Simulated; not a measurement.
# How the smallest direct gap on the k points sampled of rock-salt ScN moves with the method

No measured gap is used here.

Hartree–Fock and B3LYP are at the measured cell (a = 4.501 Å), rVV10 at its own relaxed cell (11.62 Å³/atom).

Problem. Put these levels in order of the smallest direct gap on the k points sampled that they give for rock-salt ScN, smallest first: B3LYP (VWN-RPA form), Hartree–Fock, rVV10.

Solution. rVV10 (0.93 eV), B3LYP (VWN-RPA form) (2.40 eV), Hartree–Fock (9.50 eV)

At these levels the smallest gap is indirect and lower: Hartree–Fock 7.97, B3LYP (VWN-RPA form) 1.36, rVV10 0.03 eV. Computed values are for a static lattice.  Values are at the measured cell; rVV10 at the level's own equilibrium cell. Cutoffs and k meshes differ between the levels. The program's density-functional and Hartree–Fock values are scalar-relativistic unless marked +SOC, with PAW data made under PBE.
